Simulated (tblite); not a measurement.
# Si3H7 (SMILES [SiH3][SiH][SiH3]): GFN1-xTB (GBSA toluene, electronic temperature 50 K)

Aim: a structure relaxation of Si3H7. Input form: an ASE script.

The calculation is run with tblite 0.8.0.

8 further runs of the same task are left out: 2 that didn't finish, 6 set aside as unsound or not needed.

## 1. The structure to begin with

Si3H7 has 10 atoms, charge 0, and is taken as a doublet. As SMILES, `[SiH3][SiH][SiH3]`. All atoms were displaced at random from a relaxed shape. The run starts from this shape.

Bond lengths: Si1–Si2 2.344 Å, Si2–Si3 2.334 Å, Si1–H4 1.482 Å, Si1–H5 1.492 Å, Si1–H6 1.500 Å, Si2–H7 1.449 Å, Si3–H8 1.507 Å, Si3–H9 1.502 Å, Si3–H10 1.482 Å. Some angles: Si1–Si2–Si3 117.7°, Si1–Si2–H7 113.5°, Si3–Si2–H7 112.8°, Si2–Si1–H4 108.1°, Si2–Si1–H5 109.7°, Si2–Si1–H6 112.1°, Si2–Si3–H8 109.2°, Si2–Si3–H9 110.6°, Si2–Si3–H10 110.8°, H4–Si1–H5 112.6°.

## 2. A geometry optimisation at GFN1-xTB (GBSA toluene, electronic temperature 50 K)

Input file calc.py:

```python
import json
import numpy as np
from ase import Atom, Atoms
from tblite.ase import TBLite
from ase.units import kJ, mol as mol_
from ase.units import Debye
from ase.optimize import BFGSLineSearch

atoms = Atoms([
    Atom("Si", (-1.339628, 0.862290, -1.216823)),
    Atom("Si", (0.733981, -0.114303, -0.725184)),
    Atom("Si", (1.030236, -1.011387, 1.409214)),
    Atom("H", (-2.403347, -0.046311, -0.726805)),
    Atom("H", (-1.436980, 1.122144, -2.683257)),
    Atom("H", (-1.515079, 2.186960, -0.535312)),
    Atom("H", (1.864226, 0.680275, -1.163490)),
    Atom("H", (-0.185793, -1.819530, 1.781227)),
    Atom("H", (1.069945, 0.080249, 2.440698)),
    Atom("H", (2.267993, -1.824873, 1.470357)),
])
start = atoms.get_positions()

atoms.calc = TBLite(
    method="GFN1-xTB",
    charge=0,
    multiplicity=2,
    mixer_damping=0.8,
    electronic_temperature=50,
    spin_polarization=1.0,
    solvation=("gbsa", "toluene"),
    verbosity=0,
)
opt = BFGSLineSearch(atoms, trajectory="opt.traj", logfile="-")
done = opt.run(fmax=0.005, steps=500)
print("converged:", done, "after", opt.nsteps, "steps")
print(f"Energy: {atoms.get_potential_energy() / (kJ / mol_):.6f} kJ/mol")
print(f"Dipole: {np.linalg.norm(atoms.get_dipole_moment()) / Debye:.4f} D")
for a, q in zip(atoms, atoms.get_charges()):
    print(f"{a.symbol}{a.index + 1} {q:+.4f}")
print("Final positions (angstrom):")
for a in atoms:
    print(f"{a.symbol:<2} {a.x:12.6f} {a.y:12.6f} {a.z:12.6f}")
print(f"largest displacement {np.linalg.norm(atoms.positions - start, axis=1).max():.4f} angstrom")
json.dump(dict(energy=atoms.get_potential_energy(), forces=atoms.get_forces().tolist(), dipole=atoms.get_dipole_moment().tolist(), charges=atoms.get_charges().tolist(),
               symbols=atoms.get_chemical_symbols(), start=start.tolist(), final=atoms.positions.tolist(), success=bool(done)), open("results.json", "w"))
```

Started as:

```console
$ python calc.py
```

The program printed:

```text
Step[ FC]     Time          Energy          fmax
BFGSLineSearch:    0[  0] hh:mm:ss     -251.738075       1.0443
BFGSLineSearch:    1[  2] hh:mm:ss     -251.836202       0.5480
BFGSLineSearch:    2[  4] hh:mm:ss     -251.878867       0.2527
BFGSLineSearch:    3[  6] hh:mm:ss     -251.889935       0.2366
BFGSLineSearch:    4[  7] hh:mm:ss     -251.903489       0.1317
BFGSLineSearch:    5[  9] hh:mm:ss     -251.906094       0.1563
BFGSLineSearch:    6[ 10] hh:mm:ss     -251.909578       0.1255
BFGSLineSearch:    7[ 12] hh:mm:ss     -251.915422       0.1779
BFGSLineSearch:    8[ 14] hh:mm:ss     -251.917988       0.1737
BFGSLineSearch:    9[ 15] hh:mm:ss     -251.921018       0.1063
BFGSLineSearch:   10[ 16] hh:mm:ss     -251.924097       0.1625
BFGSLineSearch:   11[ 17] hh:mm:ss     -251.927231       0.2911
BFGSLineSearch:   12[ 18] hh:mm:ss     -251.932073       0.1016
BFGSLineSearch:   13[ 19] hh:mm:ss     -251.933447       0.1184
BFGSLineSearch:   14[ 20] hh:mm:ss     -251.934508       0.1106
BFGSLineSearch:   15[ 21] hh:mm:ss     -251.935258       0.1133
BFGSLineSearch:   16[ 23] hh:mm:ss     -251.937451       0.0843
BFGSLineSearch:   17[ 24] hh:mm:ss     -251.938941       0.0811
BFGSLineSearch:   18[ 26] hh:mm:ss     -251.941196       0.0551
BFGSLineSearch:   19[ 28] hh:mm:ss     -251.944230       0.1135
BFGSLineSearch:   20[ 30] hh:mm:ss     -251.947506       0.0431
BFGSLineSearch:   21[ 31] hh:mm:ss     -251.947967       0.0229
BFGSLineSearch:   22[ 32] hh:mm:ss     -251.948318       0.0207
BFGSLineSearch:   23[ 33] hh:mm:ss     -251.948466       0.0170
BFGSLineSearch:   24[ 34] hh:mm:ss     -251.948559       0.0102
BFGSLineSearch:   25[ 35] hh:mm:ss     -251.948617       0.0082
BFGSLineSearch:   26[ 36] hh:mm:ss     -251.948636       0.0050
converged: True after 26 steps
Energy: -24309.347968 kJ/mol
Dipole: 0.2160 D
Si1 +0.1780
Si2 +0.0477
Si3 +0.1780
H4 -0.0617
H5 -0.0569
H6 -0.0592
H7 -0.0484
H8 -0.0616
H9 -0.0592
H10 -0.0569
Final positions (angstrom):
Si    -1.382878     0.966085    -1.293198
Si     0.526381    -0.000139    -0.462834
Si     1.103159    -1.015323     1.513190
H     -2.559450     0.155625    -0.973142
H     -1.328893     1.031922    -2.755056
H     -1.748481     2.322302    -0.877322
H      1.724371     0.619552    -1.082363
H      0.052866    -1.931173     1.962102
H      1.399060    -0.193609     2.689356
H      2.299420    -1.839728     1.329892
largest displacement 0.4951 angstrom
```

Wall time 0.97 s (1 thread of Intel Xeon 6975P-C (Granite Rapids), shared host).

Steps, from the record of the run:

```tsv
step	energy from the first frame kept (eV)	largest force (eV/Å)
0	0.0000	1.0443
2	-0.1408	0.2527
4	-0.1654	0.1317
6	-0.1715	0.1255
8	-0.1799	0.1737
10	-0.1860	0.1625
12	-0.1940	0.1016
14	-0.1964	0.1106
16	-0.1994	0.0843
18	-0.2031	0.0551
20	-0.2094	0.0431
22	-0.2102	0.0207
24	-0.2105	0.0102
26	-0.2106	0.0050
```

After the run. Bond lengths: Si1–Si2 2.295 Å, Si2–Si3 2.295 Å, Si1–H4 1.464 Å, Si1–H5 1.464 Å, Si1–H6 1.465 Å, Si2–H7 1.484 Å, Si3–H8 1.464 Å, Si3–H9 1.465 Å, Si3–H10 1.464 Å. Some angles: Si1–Si2–Si3 135.0°, Si1–Si2–H7 110.2°, Si3–Si2–H7 109.9°, Si2–Si1–H4 110.9°, Si2–Si1–H5 110.5°, Si2–Si1–H6 119.6°, Si2–Si3–H8 111.1°, Si2–Si3–H9 119.6°, Si2–Si3–H10 110.3°, H4–Si1–H5 105.8°.

## 3. Outcome

Level: GFN1-xTB (GBSA toluene, electronic temperature 50 K).

| quantity | value |
| --- | --- |
| total energy at the end | -9.25894 Eh |
| dipole moment | 0.22 D |

**Reading.** At the final geometry: Bond lengths: Si1–Si2 2.295 Å, Si2–Si3 2.295 Å, Si1–H4 1.464 Å, Si1–H5 1.464 Å, Si1–H6 1.465 Å, Si2–H7 1.484 Å, Si3–H8 1.464 Å, Si3–H9 1.465 Å, Si3–H10 1.464 Å. Some angles: Si1–Si2–Si3 135.0°, Si1–Si2–H7 110.2°, Si3–Si2–H7 109.9°, Si2–Si1–H4 110.9°, Si2–Si1–H5 110.5°, Si2–Si1–H6 119.6°, Si2–Si3–H8 111.1°, Si2–Si3–H9 119.6°, Si2–Si3–H10 110.3°, H4–Si1–H5 105.8°. The optimisation took 26 steps and changed the energy by -0.211 eV. Mulliken charges run from -0.06 on H4 to +0.18 on Si1.
